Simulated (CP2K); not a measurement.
# BSiH4 (SMILES B[SiH2]) at PM6, part 2 of 2

CP2K 2026.2.

## Step 3: The distorted shape, same level

The input, molecule.pdb:

```
HETATM    1 B    MOL A   1      -0.106  -0.989   0.197  1.00  0.00           B
HETATM    2 Si   MOL A   1       0.024   0.820  -0.147  1.00  0.00          SI
HETATM    3 H    MOL A   1      -0.704  -1.582   0.875  1.00  0.00           H
HETATM    4 H    MOL A   1       0.685  -1.805  -0.481  1.00  0.00           H
HETATM    5 H    MOL A   1       0.904   1.599  -1.007  1.00  0.00           H
HETATM    6 H    MOL A   1      -0.812   1.781   0.649  1.00  0.00           H
END
```

The input, molecule.inp:

```
&GLOBAL
  PROJECT_NAME molecule
  RUN_TYPE ENERGY
  PRINT_LEVEL MEDIUM
&END GLOBAL

&FORCE_EVAL
  METHOD QUICKSTEP
  &DFT
    MULTIPLICITY 2
    UKS T
    ! Quickstep
    &QS
      METHOD PM6
      EPS_DEFAULT 1.0E-10
      &SE
        &COULOMB
          CUTOFF [angstrom] 50
          RC_RANGE [angstrom] 0
        &END COULOMB
        &EXCHANGE
          CUTOFF [angstrom] 50
          RC_RANGE [angstrom] 0
        &END EXCHANGE
      &END SE
    &END QS
    ! isolated system
    &POISSON
      PERIODIC NONE
      POISSON_SOLVER ANALYTIC
    &END POISSON
    &SCF
      SCF_GUESS ATOMIC
      EPS_SCF 1.0E-07
      MAX_SCF 150
      ADDED_MOS 8
      &DIAGONALIZATION
        ALGORITHM STANDARD
      &END DIAGONALIZATION
      &MIXING
        METHOD DIRECT_P_MIXING
        ALPHA 0.4
      &END MIXING
    &END SCF
    ! extra output
    &PRINT
      &MOMENTS
        PERIODIC F
        REFERENCE COM
        MAX_MOMENT 1
      &END MOMENTS
      &MO ON
        ENERGIES T
        OCCUPATION_NUMBERS T
        NDIGITS 6
        &EACH
          QS_SCF 0
        &END EACH
        ADD_LAST NUMERIC
      &END MO
      &HIRSHFELD OFF
      &END HIRSHFELD
    &END PRINT
  &END DFT
  &SUBSYS
    ! vacuum box
    &CELL
      ABC 11.7 13.6 11.9
      PERIODIC NONE
    &END CELL
    &TOPOLOGY
      COORD_FILE_NAME molecule.pdb
      COORD_FILE_FORMAT PDB
      CONN_FILE_FORMAT OFF
      &CENTER_COORDINATES
      &END CENTER_COORDINATES
    &END TOPOLOGY
  &END SUBSYS
&END FORCE_EVAL
```

Command:

```bash
$ OMP_NUM_THREADS=1 cp2k.psmp -i molecule.inp -o molecule.out
```

What it wrote:

```text
CP2K| version string:                                       CP2K version 2026.2
 CP2K| Input file name                                              molecule.inp

 GLOBAL| Basis set file name                                           BASIS_SET
 GLOBAL| Potential file name                                           POTENTIAL
 GLOBAL| Coordinate file name                                       molecule.pdb
 GLOBAL| Method name                                                        CP2K
 GLOBAL| Project name                                                   molecule
 GLOBAL| Run type                                                         ENERGY
 GLOBAL| FFT library                                                       FFTW3
 GLOBAL| Diagonalization library                                       ScaLAPACK
 GLOBAL| Global print level                                               MEDIUM
 GLOBAL| Total number of message passing processes                             1
 GLOBAL| Number of threads for this process                                    1
 GLOBAL| CPU model name                                                  UNKNOWN

 CELL| Volume [angstrom^3]:                                          1893.528000
 CELL| Vector a [angstrom]:      11.700     0.000     0.000   |a| =    11.700000
 CELL| Vector b [angstrom]:       0.000    13.600     0.000   |b| =    13.600000
 CELL| Vector c [angstrom]:       0.000     0.000    11.900   |c| =    11.900000
 CELL| Angle (b,c), alpha [degree]:                                    90.000000
 CELL| Angle (a,c), beta  [degree]:                                    90.000000
 CELL| Angle (a,b), gamma [degree]:                                    90.000000
 CELL| Numerically orthorhombic:                                             YES
 CELL| Periodicity                                                          NONE

                                   2008 - 2015

 SEMIEMPIRICAL|                             Coulomb Integral cutoff/taper values
 SEMIEMPIRICAL| Cutoff [a.u.]                                             94.486
 SEMIEMPIRICAL| Taper  [a.u.]                                             94.486
 SEMIEMPIRICAL| Range  [a.u.]                                              0.000

 SEMIEMPIRICAL|                            Exchange Integral cutoff/taper values
 SEMIEMPIRICAL| Cutoff [a.u.]                                             94.486
 SEMIEMPIRICAL| Taper  [a.u.]                                             94.486
 SEMIEMPIRICAL| Range  [a.u.]                                              0.000

 ATOMIC KIND INFORMATION

  1. Atomic kind: B                                     Number of atoms:       1

     Orbital Basis Set                                              Boron_STO-6G

       Number of orbital shell sets:                                           2
       Number of orbital shells:                                               2
       Number of primitive Cartesian functions:                               12
       Number of Cartesian basis functions:                                    4
       Number of spherical basis functions:                                    4
       Norm type:                                                              2

     AE Potential information for                                          Boron
       Gaussian exponent of the core charge distribution:               2.974420
       Electronic configuration (s p d ...):                       2   1   0   0

  2. Atomic kind: SI                                    Number of atoms:       1

     Orbital Basis Set                                            Silicon_STO-6G

       Number of orbital shell sets:                                           3
       Number of orbital shells:                                               3
       Number of primitive Cartesian functions:                               18
       Number of Cartesian basis functions:                                   10
       Number of spherical basis functions:                                    9
       Norm type:                                                              2

     AE Potential information for                                        Silicon
       Gaussian exponent of the core charge distribution:               1.623245
       Electronic configuration (s p d ...):                       2   2   0   0

  3. Atomic kind: H                                     Number of atoms:       4

     Orbital Basis Set                                           Hydrogen_STO-6G

       Number of orbital shell sets:                                           1
       Number of orbital shells:                                               1
       Number of primitive Cartesian functions:                                6
       Number of Cartesian basis functions:                                    1
       Number of spherical basis functions:                                    1
       Norm type:                                                              2

     AE Potential information for                                       Hydrogen
       Gaussian exponent of the core charge distribution:              12.500000
       Electronic configuration (s p d ...):                       1   0   0   0

 MOLECULE KIND INFORMATION

 All atoms are their own molecule, skipping detailed information

 TOTAL NUMBERS AND MAXIMUM NUMBERS

  Total number of            - Atomic kinds:                                   3
                             - Atoms:                                          6
                             - Shell sets:                                     9
                             - Shells:                                         9
                             - Primitive Cartesian functions:                 54
                             - Cartesian basis functions:                     18
                             - Spherical basis functions:                     17

  Maximum angular momentum of the orbital basis functions:                     2

 MODULE QUICKSTEP: ATOMIC COORDINATES IN ANGSTROM

   Atom Kind Element         X             Y             Z       Z(eff)     Mass
      1    1 B     5      5.698000      5.823000      6.213000   3.0000  10.8110
      2    2 SI   14      5.828000      7.632000      5.869000   4.0000  28.0855
      3    3 H     1      5.100000      5.230000      6.891000   1.0000   1.0079
      4    3 H     1      6.489000      5.007000      5.535000   1.0000   1.0079
      5    3 H     1      6.708000      8.411000      5.009000   1.0000   1.0079
      6    3 H     1      4.992000      8.593000      6.665000   1.0000   1.0079

 SCF PARAMETERS         Density guess:                                    ATOMIC
                        --------------------------------------------------------
                        max_scf:                                             150
                        max_scf_history:                                       0
                        max_diis:                                              4
                        --------------------------------------------------------
                        eps_scf:                                        1.00E-07
                        eps_scf_history:                                0.00E+00
                        eps_diis:                                       1.00E-01
                        eps_eigval:                                     1.00E-05
                        --------------------------------------------------------
                        level_shift [a.u.]:                             0.000000
                        added MOs                                         8    8
                        --------------------------------------------------------
                        Mixing method:                           DIRECT_P_MIXING
                        --------------------------------------------------------
                        No outer SCF

 PW_GRID| Information for grid number                                          1
 PW_GRID| Cutoff [a.u.]                                                      1.0
 PW_GRID| spherical cutoff:                                                   NO
 PW_GRID|   Bounds   1             -4       4                Points:           9
 PW_GRID|   Bounds   2             -6       5                Points:          12
 PW_GRID|   Bounds   3             -6       5                Points:          12
 PW_GRID| Volume element (a.u.^3)   9.860         Volume (a.u.^3)     12778.1605
 PW_GRID| Grid span                                                    FULLSPACE

 POISSON| Solver                                                        ANALYTIC
 POISSON| Periodicity                                                       NONE

 Extrapolation method: initial_guess

 Spin 1

 Number of electrons:                                                          6
 Number of occupied orbitals:                                                  6
 Number of molecular orbitals:                                                14

 Spin 2

 Number of electrons:                                                          5
 Number of occupied orbitals:                                                  5
 Number of molecular orbitals:                                                13

 Number of orbital functions:                                                 17
 Number of independent orbital functions:                                     17

 SCF WAVEFUNCTION OPTIMIZATION

  Step     Update method      Time    Convergence         Total energy    Change
  ------------------------------------------------------------------------------
     1 P_Mix/Diag. 0.40E+00    0.0     0.30877621        -3.9871739225 -3.99E+00
     2 P_Mix/Diag. 0.40E+00    0.0     0.18247478        -4.7856616891 -7.98E-01
     3 P_Mix/Diag. 0.40E+00    0.0     0.10959773        -5.3991228462 -6.13E-01
     4 P_Mix/Diag. 0.40E+00    0.0     0.06791159        -5.8175222536 -4.18E-01
     5 DIIS/Diag.  0.42E-02    0.0     0.08295785        -6.0876689800 -2.70E-01
     6 DIIS/Diag.  0.35E-02    0.0     0.03092769        -6.5273799001 -4.40E-01
     7 DIIS/Diag.  0.39E-02    0.0     0.01671610        -6.5266945438  6.85E-04
     8 DIIS/Diag.  0.32E-02    0.0     0.07115714        -6.5261048400  5.90E-04
     9 DIIS/Diag.  0.13E-01    0.0     0.13902861        -6.5153900057  1.07E-02
    10 P_Mix/Diag. 0.40E+00    0.0     0.00309588        -6.5279700214 -1.26E-02
    11 DIIS/Diag.  0.19E-03    0.0     0.00370218        -6.5279767940 -6.77E-06
    12 DIIS/Diag.  0.41E-03    0.0     0.00280146        -6.5280027925 -2.60E-05
    13 DIIS/Diag.  0.52E-03    0.0     0.00123476        -6.5279872137  1.56E-05
    14 DIIS/Diag.  0.47E-03    0.0     0.00041470        -6.5279944409 -7.23E-06
    15 DIIS/Diag.  0.49E-03    0.0     0.01312959        -6.5279920787  2.36E-06
    16 DIIS/Diag.  0.95E-05    0.0     0.00002960        -6.5280299944 -3.79E-05
    17 DIIS/Diag.  0.62E-05    0.0     0.00004082        -6.5280299984 -4.07E-09
    18 DIIS/Diag.  0.22E-05    0.0     0.00002544        -6.5280300014 -2.98E-09
    19 DIIS/Diag.  0.60E-06    0.0     0.00000429        -6.5280300026 -1.16E-09
    20 DIIS/Diag.  0.37E-06    0.0     0.00000288        -6.5280300026 -7.83E-11
    21 DIIS/Diag.  0.25E-06    0.0     0.00000108        -6.5280300027 -2.81E-11
    22 DIIS/Diag.  0.21E-06    0.0     0.00000066        -6.5280300027 -7.50E-12
    23 DIIS/Diag.  0.20E-06    0.0     0.00000151        -6.5280300027 -2.87E-12
    24 DIIS/Diag.  0.14E-06    0.0     0.00000109        -6.5280300027 -5.51E-12
    25 DIIS/Diag.  0.15E-06    0.0     0.00000040        -6.5280300027  2.72E-12
    26 DIIS/Diag.  0.13E-06    0.0     0.00000027        -6.5280300027 -1.69E-12
    27 DIIS/Diag.  0.12E-06    0.0     0.00000022        -6.5280300027 -1.03E-12
    28 DIIS/Diag.  0.10E-06    0.0     0.00000017        -6.5280300027 -7.60E-13
    29 DIIS/Diag.  0.93E-07    0.0     0.00000018        -6.5280300027 -6.31E-14
    30 DIIS/Diag.  0.83E-07    0.0     0.00000017        -6.5280300027 -5.20E-13
    31 DIIS/Diag.  0.74E-07    0.0     0.00000015        -6.5280300027 -3.70E-13
    32 DIIS/Diag.  0.67E-07    0.0     0.00000013        -6.5280300027 -2.60E-13
    33 DIIS/Diag.  0.61E-07    0.0     0.00000013        -6.5280300027 -1.97E-13
    34 DIIS/Diag.  0.56E-07    0.0     0.00000012        -6.5280300027 -2.07E-13
    35 DIIS/Diag.  0.52E-07    0.0     0.00000011        -6.5280300027 -1.68E-13
    36 DIIS/Diag.  0.48E-07    0.0     0.00000010        -6.5280300027 -1.32E-13

  *** SCF run converged in    36 steps ***

  Core-core repulsion energy [eV]:                            258.32255904562203
  Core Hamiltonian energy [eV]:                              -245.36186035337624
  Two-electron integral energy [eV]:                         -381.19485784492457
  Electronic energy [eV]:                                    -435.95928927583850

  Total energy [eV]:                                         -177.63673023021650

  Atomic reference energy [eV]:                               182.57495238545638
  Heat of formation [kcal/mol]:                               113.87811723799483

 MO| ALPHA EIGENVALUES AND OCCUPATION NUMBERS
 MO|
 MO|  Index      Eigenvalue [a.u.]        Eigenvalue [eV]             Occupation
 MO|      1              -0.711542             -19.362048               1.000000
 MO|      2              -0.606943             -16.515763               1.000000
 MO|      3              -0.451573             -12.287930               1.000000
 MO|      4              -0.407120             -11.078288               1.000000
 MO|      5              -0.364531              -9.919389               1.000000
 MO|      6              -0.272290              -7.409392               1.000000
 MO|      7              -0.028437              -0.773806               0.000000
 MO|      8              -0.020390              -0.554852               0.000000
 MO|      9               0.024850               0.676215               0.000000
 MO|     10               0.035438               0.964325               0.000000
 MO|     11               0.049786               1.354750               0.000000
 MO|     12               0.073062               1.988119               0.000000
 MO|     13               0.088560               2.409837               0.000000
 MO|     14               0.132180               3.596794               0.000000
 MO| Sum:                                                               6.000000
 MO| E(Fermi):           -0.272290 a.u.         -7.409392 eV
 MO| Band gap:            0.243853 a.u.          6.635586 eV

 MO| BETA EIGENVALUES AND OCCUPATION NUMBERS
 MO|
 MO|  Index      Eigenvalue [a.u.]        Eigenvalue [eV]             Occupation
 MO|      1              -0.689151             -18.752741               1.000000
 MO|      2              -0.598437             -16.284296               1.000000
 MO|      3              -0.451971             -12.298745               1.000000
 MO|      4              -0.404286             -11.001172               1.000000
 MO|      5              -0.357684              -9.733073               1.000000
 MO|      6              -0.073337              -1.995605               0.000000
 MO|      7              -0.013557              -0.368905               0.000000
 MO|      8               0.002596               0.070653               0.000000
 MO|      9               0.029704               0.808294               0.000000
 MO|     10               0.038540               1.048732               0.000000
 MO|     11               0.057434               1.562867               0.000000
 MO|     12               0.083586               2.274487               0.000000
 MO|     13               0.094469               2.570637               0.000000
 MO| Sum:                                                               5.000000
 MO| E(Fermi):           -0.357684 a.u.         -9.733073 eV
 MO| Band gap:            0.284347 a.u.          7.737468 eV

 POPULATION ANALYSIS

 # Atom  Element  Kind  Atomic population (alpha,beta)   Net charge  Spin moment
      1     B        1           1.934116     1.490272    -0.424388     0.443844
      2     SI       2           2.200111     1.555231     0.244659     0.644880
      3     H        3           0.439191     0.461029     0.099780    -0.021838
      4     H        3           0.441325     0.472841     0.085834    -0.031515
      5     H        3           0.494186     0.512056    -0.006242    -0.017870
      6     H        3           0.491071     0.508571     0.000358    -0.017500
 # Total charge and spin         6.000000     5.000000     0.000000

 SE_DIPOLE| Dipole type                                             non-periodic
 SE_DIPOLE| Moment [a.u.]          -0.14765295      -0.71913299       0.26208934
 SE_DIPOLE| Moment [Debye]         -0.37529632      -1.82785355       0.66616459
 SE_DIPOLE| Derivative [a.u.]       0.00000000       0.00000000       0.00000000

 ENERGY| Total FORCE_EVAL ( QS ) energy [hartree]             -6.528030002686424

 MEMORY| Estimated peak process memory [MiB]                                 138

 -------------------------------------------------------------------------------
 ----                             MULTIGRID INFO                            ----
 -------------------------------------------------------------------------------
 total grid count     :          1332              cutoff [a.u.]            1.00

 -------------------------------------------------------------------------------
 -                                                                             -
 -                                T I M I N G                                  -
 -                                                                             -
 -------------------------------------------------------------------------------
 SUBROUTINE                       CALLS  ASD         SELF TIME        TOTAL TIME
                                MAXIMUM       AVERAGE  MAXIMUM  AVERAGE  MAXIMUM
 CP2K                                 1  1.0    0.003    0.003    0.089    0.089
 qs_energies                          1  2.0    0.000    0.000    0.081    0.081
 scf_env_do_scf                       1  3.0    0.000    0.000    0.080    0.080
 scf_env_do_scf_inner_loop           36  4.0    0.002    0.002    0.080    0.080
 qs_scf_new_mos                      36  5.0    0.000    0.000    0.059    0.059
 calculate_dm_sparse                 72  6.0    0.000    0.000    0.039    0.039
 cp_dbcsr_plus_fm_fm_t               72  7.0    0.001    0.001    0.038    0.038
 dbcsr_multiply_generic              72  8.0    0.002    0.002    0.029    0.029
 qs_ks_update_qs_env                 36  5.0    0.000    0.000    0.017    0.017
 rebuild_ks_matrix                   36  6.0    0.000    0.000    0.016    0.016
 build_se_fock_matrix                36  7.0    0.000    0.000    0.016    0.016
 make_m2s                           144  9.0    0.001    0.001    0.015    0.015
 build_fock_matrix_coulomb           36  8.0    0.002    0.002    0.012    0.012
 dbcsr_finalize                    1243 10.3    0.003    0.003    0.010    0.010
 dbcsr_complete_redistribute        216  8.3    0.004    0.004    0.008    0.008
 -------------------------------------------------------------------------------

 -------------------------------------------------------------------------------
```

Run time: 0.32 s. Hardware: 1 thread of Arm Neoverse V1, shared host.

## Step 4: Results

The summary covers parts 1 to 2.

At PM6:

| quantity | value |
| --- | --- |
| first shape: total energy | -6.54609 Eh |
| first shape: dipole moment | 1.60 D |
| first shape: HOMO energy (highest over α and β) | -7.40 eV |
| first shape: LUMO energy (lowest over α and β) | -2.01 eV |
| first shape: heat of formation | 102.5 kcal/mol |
| distorted shape: total energy | -6.52803 Eh |
| distorted shape: dipole moment | 1.98 D |
| distorted shape: HOMO energy (highest over α and β) | -7.41 eV |
| distorted shape: LUMO energy (lowest over α and β) | -2.00 eV |
| distorted shape: heat of formation | 113.9 kcal/mol |
| energy change with the atoms displaced | 0.492 eV |

In words: With the atoms displaced the energy rises by 0.49 eV (11.3 kcal/mol). The first shape isn't relaxed at this level, so the change isn't measured from a minimum.
